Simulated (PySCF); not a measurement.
Species: [Cu(en)2]2+, C4H16CuN4 (charge +2 and doublet state).
Bonds: C1–C2, C2–N3, N3–Cu4, Cu4–N5, Cu4–N6, N6–C7, C7–C8, C8–N9, C1–N5, Cu4–N9. Hydrogens: H10, H11 on C1; H12, H13 on C2; H14, H15 on N3; H16, H17 on N5; H18, H19 on N6; H20, H21 on C7; H22, H23 on C8; H24, H25 on N9.
The ion is multiply charged and has no counter-ions or solvent.

Method: PBE0-D3(BJ)/def2-SVP geometry optimisation, gas phase (PySCF); unrestricted, density fitting, grid level 1; the optimiser is geomeTRIC in internal coordinates, started from a GFN2-xTB structure with every atom displaced at random (about 0.03 Å).

Step 0: E = -54964.1743 eV
```
atom  x, y, z in Å  |  force x, y, z in eV/Å
C1     -2.7016   -0.1577   -0.8116   -3.334   3.103  -0.454
C2     -2.7808   -0.3835    0.6620   -1.239   0.436   0.126
N3     -1.6770    0.3431    1.2299    2.312  -1.561   2.118
Cu4     0.0965    0.0980   -0.0159   -2.121  -0.033   0.410
N5     -1.4613   -0.5258   -1.3902    1.520   3.034   0.892
N6      1.4404    0.6207    1.3663    0.683  -0.976   0.789
C7      2.7232    0.8962    0.6329   -2.980   0.687  -2.159
C8      2.8806   -0.1294   -0.4742   -1.447   0.804   0.738
N9      1.6027   -0.0778   -1.2231    0.963  -1.801  -2.235
H10    -3.5943   -0.6087   -1.2920    0.373  -0.222  -0.128
H11    -2.9063    0.9816   -0.9757    0.547  -1.653   0.065
H12    -2.6157   -1.4364    0.8700   -0.263  -0.572   0.362
H13    -3.7939   -0.0287    1.0951    1.346  -0.731  -0.683
H14    -1.5279    0.0630    2.2430   -0.121   0.348  -1.378
H15    -1.8376    1.3179    1.2764   -0.487   1.695  -0.070
H16    -1.4271   -1.4839   -1.3836    0.483  -3.467  -0.673
H17    -1.3336   -0.1269   -2.3180   -0.062  -0.336  -0.238
H18     1.1969    1.4046    2.0061    0.220  -0.568  -0.407
H19     1.5978   -0.2334    1.9759   -0.309   1.180  -0.519
H20     3.4926    0.9148    1.3062    2.667   0.203   1.892
H21     2.5596    1.9001    0.1636    0.534  -0.388   0.380
H22     3.7525   -0.0222   -1.0871    0.765   0.556  -0.668
H23     2.9388   -1.1082   -0.0849    0.253  -1.630   0.899
H24     1.5678   -0.8846   -1.9312   -0.045   1.121   1.331
H25     1.6757    0.7112   -1.8509   -0.256   0.771  -0.389
```

Step 1: E = -54965.1230 eV
```
atom  x, y, z in Å  |  force x, y, z in eV/Å
C1     -2.7528   -0.1189   -0.8325   -0.734   0.344   0.229
C2     -2.7615   -0.3712    0.6623    0.015  -0.123  -0.287
N3     -1.6188    0.3462    1.2544    0.608   0.093  -0.187
Cu4     0.0424    0.0956   -0.0112   -1.204  -0.027   0.138
N5     -1.4639   -0.5253   -1.3809    0.748   0.258   0.543
N6      1.4298    0.6090    1.3715    0.515  -0.005  -0.108
C7      2.7017    0.9043    0.6409   -0.505  -0.140  -0.055
C8      2.8304   -0.1354   -0.4523   -0.077  -0.065   0.041
N9      1.5755   -0.0824   -1.2594    0.668   0.004  -0.476
H10    -3.6137   -0.5976   -1.3327    0.177  -0.234   0.086
H11    -2.9125    0.9570   -1.0211    0.218   0.007  -0.018
H12    -2.6314   -1.4450    0.8780   -0.094   0.036   0.022
H13    -3.7218   -0.0539    1.0865   -0.084   0.015   0.169
H14    -1.4472    0.0669    2.2239   -0.092  -0.106  -0.022
H15    -1.7977    1.3545    1.3019   -0.137   0.004  -0.030
H16    -1.3957   -1.5454   -1.4167   -0.055  -0.045  -0.289
H17    -1.3284   -0.1491   -2.3189    0.004  -0.193  -0.182
H18     1.2019    1.3777    2.0062   -0.082   0.045   0.012
H19     1.5738   -0.2081    1.9757    0.013   0.045   0.068
H20     3.5613    0.9172    1.3253    0.079  -0.018  -0.049
H21     2.5941    1.9028    0.1894    0.122   0.080   0.109
H22     3.7234    0.0240   -1.0757   -0.024   0.073  -0.001
H23     2.9219   -1.1451   -0.0159   -0.028   0.030  -0.076
H24     1.5380   -0.8653   -1.9212   -0.010  -0.126   0.192
H25     1.6194    0.7315   -1.8884   -0.040   0.048   0.170
```

Step 2: E = -54965.2060 eV
```
atom  x, y, z in Å  |  force x, y, z in eV/Å
C1     -2.7569   -0.1091   -0.8277   -0.283  -0.035   0.065
C2     -2.7643   -0.3657    0.6625    0.024  -0.048  -0.113
N3     -1.6070    0.3459    1.2431    0.201   0.162  -0.138
Cu4     0.0135    0.0956   -0.0092   -0.537  -0.025   0.026
N5     -1.4485   -0.5180   -1.3634    0.399  -0.016   0.250
N6      1.4251    0.6089    1.3723    0.243   0.023  -0.093
C7      2.6861    0.8986    0.6396   -0.043  -0.108   0.108
C8      2.8209   -0.1337   -0.4569    0.007  -0.041  -0.029
N9      1.5781   -0.0846   -1.2702    0.307   0.137  -0.164
H10    -3.5963   -0.6198   -1.3264    0.070  -0.096   0.007
H11    -2.8938    0.9625   -1.0298    0.029   0.108  -0.022
H12    -2.6480   -1.4405    0.8795   -0.031   0.025  -0.013
H13    -3.7148   -0.0449    1.1106   -0.043   0.043   0.063
H14    -1.4404    0.0575    2.2081   -0.028  -0.057   0.107
H15    -1.8019    1.3541    1.2922   -0.035  -0.094   0.031
H16    -1.3878   -1.5425   -1.4220   -0.078   0.117  -0.119
H17    -1.3104   -0.1613   -2.3113   -0.031  -0.072  -0.061
H18     1.1958    1.3800    2.0041   -0.061   0.043  -0.014
H19     1.5697   -0.2006    1.9832    0.018  -0.040   0.084
H20     3.5599    0.8971    1.3148   -0.090  -0.015  -0.087
H21     2.6003    1.9075    0.2088    0.051   0.056   0.021
H22     3.7150    0.0457   -1.0760   -0.035   0.008   0.045
H23     2.9141   -1.1501   -0.0334    0.015   0.100  -0.049
H24     1.5444   -0.8762   -1.9159   -0.033  -0.132   0.010
H25     1.6151    0.7376   -1.8877   -0.037  -0.043   0.085
```

Q: Estimate the geometry and energy of step 3. (The exact step hangs on the optimiser's Hessian estimate; all steps are aligned on step 2, rigid shifts and turns removed.)

A: E = -54965.2287 eV, largest force 0.110 eV/Å
```
atom  x, y, z in Å  |  force x, y, z in eV/Å
C1     -2.7652   -0.1092   -0.8289    0.027   0.010   0.003
C2     -2.7718   -0.3573    0.6612   -0.015  -0.019   0.030
N3     -1.6053    0.3488    1.2413   -0.045   0.057   0.006
Cu4    -0.0067    0.0960   -0.0059   -0.025  -0.007   0.000
N5     -1.4380   -0.5128   -1.3475    0.063  -0.084  -0.010
N6      1.4297    0.6062    1.3720    0.036  -0.051  -0.003
C7      2.6860    0.8914    0.6412    0.093   0.019   0.055
C8      2.8227   -0.1277   -0.4647   -0.007  -0.010  -0.036
N9      1.5831   -0.0846   -1.2788    0.092   0.023   0.013
H10    -3.5820   -0.6508   -1.3300    0.002  -0.005  -0.002
H11    -2.9000    0.9631   -1.0456   -0.042  -0.027  -0.009
H12    -2.6649   -1.4320    0.8796   -0.005   0.001  -0.002
H13    -3.7173   -0.0300    1.1206    0.011   0.031  -0.013
H14    -1.4463    0.0529    2.2084   -0.018  -0.007  -0.007
H15    -1.8106    1.3535    1.2973    0.013  -0.034   0.044
H16    -1.3905   -1.5366   -1.4235   -0.027   0.067  -0.007
H17    -1.3036   -0.1705   -2.3028   -0.013   0.020   0.001
H18     1.1957    1.3816    1.9983   -0.029   0.014  -0.032
H19     1.5739   -0.1992    1.9918   -0.006   0.017   0.015
H20     3.5631    0.8752    1.3103   -0.074  -0.020  -0.034
H21     2.6182    1.9098    0.2267    0.002   0.007   0.004
H22     3.7174    0.0664   -1.0767   -0.016  -0.003   0.003
H23     2.9248   -1.1443   -0.0504    0.017   0.024  -0.020
H24     1.5469   -0.8859   -1.9154   -0.016   0.004   0.017
H25     1.6092    0.7401   -1.8894   -0.017  -0.027  -0.018
```

The energy changes by -0.0227 eV. The first-order estimate −F·Δx gives -0.0407 eV and the mean of the old and new forces, exact on a quadratic surface, -0.0223 eV. The step makes an angle of 61° with the force vector and moves no atom by more than 0.034 Å.

The cost below is that of the whole optimisation. Hardware: one thread, Arm Neoverse V1 (aarch64), no GPU (shared host). Cost: 12 min, 1.3 GiB resident at most.
